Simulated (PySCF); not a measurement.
Molecule: `C1C[SiH2]1`, C2H6Si.

Cartesian coordinates in Å; atom numbers follow the order of the lines, from 1:
```xyz
9

C    -0.6246    0.7085    0.1810
C    -0.5270   -0.7430   -0.3140
Si    1.1097    0.0355    0.1123
H    -1.0912    0.8628    1.1602
H    -0.9344    1.4616   -0.5517
H    -0.7651   -0.9199   -1.3686
H    -0.9375   -1.5180    0.3425
H     1.7900   -0.3437    1.3756
H     2.0073    0.4681   -0.9877
```

Spin–spin couplings on one PBE0-D3(BJ)/def2-SVP geometry, PySCF 2.14, gas phase, non-relativistic, equivalent pairs averaged; isotopes ²⁹Si, ¹H, ¹³C; functional B3LYP.

How do the couplings (Hz) change with the basis set? Times are CPU seconds on 1 thread of an Arm Neoverse N1, shared host. Far from the basis limit: 6-31G*, pcJ-0, def2-TZVP, cc-pVTZ.

Results:


```
    basis set  functions  ¹J(Si3,H8)  ¹J(C1,H4)  ¹J(C1,Si3)  ¹J(C1,C2)  ²J(H8,H9)  ²J(H4,H5)  ²J(Si3,H4)  core-s
       6-31G*         58      -228.5      164.4       -32.1       20.2       27.5      -12.4         4.8     8.3
        pcJ-0         61      -271.0      139.1       -15.3        1.7       29.0      -10.6         5.4     8.4
    def2-TZVP        135      -219.1      153.9       -20.2        9.7       28.3       -9.5         4.1      22
        pcJ-1        145      -276.6      162.5       -23.1       12.7       33.8      -11.1         4.6      21
      cc-pVTZ        178      -204.0      145.0       -15.8        8.3       27.3       -9.2         3.8      30
aug-cc-pVTZ-J        280      -276.0      163.8       -20.3       10.2       36.7      -11.7         4.6      61
        pcJ-2        300      -278.1      162.1       -20.8       10.3       35.9      -11.3         4.6      68
```

The Fermi-contact term samples the wavefunction at the nucleus, which is why sets with added tight s functions (names with J) are made for couplings.
